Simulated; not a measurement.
Stretching the C3–H7 bond in C3H6 (SMILES C=CC) (multiplicity 1 held, fragments rigid). Energies count from the point at 1.094 Å.
Geometry at that point (charge 0, multiplicity 1):
```xyz
9

C      1.246     0.071    -0.349
C      0.180    -0.146     0.412
C     -1.239     0.052    -0.016
H      1.150     0.419    -1.372
H      2.250    -0.092     0.020
H      0.327    -0.495     1.431
H     -1.743     0.782     0.624
H     -1.300     0.403    -1.047
H     -1.806    -0.880     0.064
```

Signs of static correlation in cc-pVTZ, with CASSCF(2,2), from runs.

| R (Å) | T1 of restricted CCSD | ⟨S²⟩ of UHF | largest double amplitude of restricted CCSD | CASSCF natural occupations |
|---|---|---|---|---|
| 0.875 | 0.010 | 0.000 | 0.098 | 1.99 0.01 |
| 0.985 | 0.010 | 0.000 | 0.105 | 1.99 0.01 |
| 1.094 | 0.010 | 0.000 | 0.107 | 1.98 0.02 |
| 1.203 | 0.010 | 0.000 | 0.100 | 1.97 0.03 |
| 1.313 | 0.010 | 0.000 | 0.083 | 1.96 0.04 |
| 1.477 | 0.011 | 0.000 | 0.053 | 1.94 0.06 |
| 1.641 | 0.013 | 0.151 | 0.065 | 1.91 0.09 |
| 1.914 | 0.018 | … | 0.129 | 1.83 0.17 |
| 2.188 | 0.027 | 0.971 | 0.235 | 1.72 0.28 |
| 2.516 | 0.040 | 1.095 | … | 1.54 0.46 |
| 2.954 | 0.059 | 1.151 | 0.547 | 1.33 0.67 |
| 3.501 | 0.077 | 1.169 | 0.725 | 1.16 0.84 |

Q: Some entries are withheld; supply them.

A: 
- 1.914, ⟨S²⟩ of UHF: 0.722
- 2.516, largest double amplitude of restricted CCSD: 0.371

Doubts at one or more of the structures used: a restricted determinant that unrestricted orbitals would lower (R-CCSD(T)/cc-pVTZ); other coupled-cluster roots lie near (R-CCSD(T)/cc-pVTZ); T1 above 0.05 (R-CCSD(T)/cc-pVTZ, U-CCSD(T)/cc-pVTZ); a spin-contaminated determinant (U-CCSD(T)/cc-pVTZ); the program's own flag: large difference (U-CCSD(T)/cc-pVTZ).
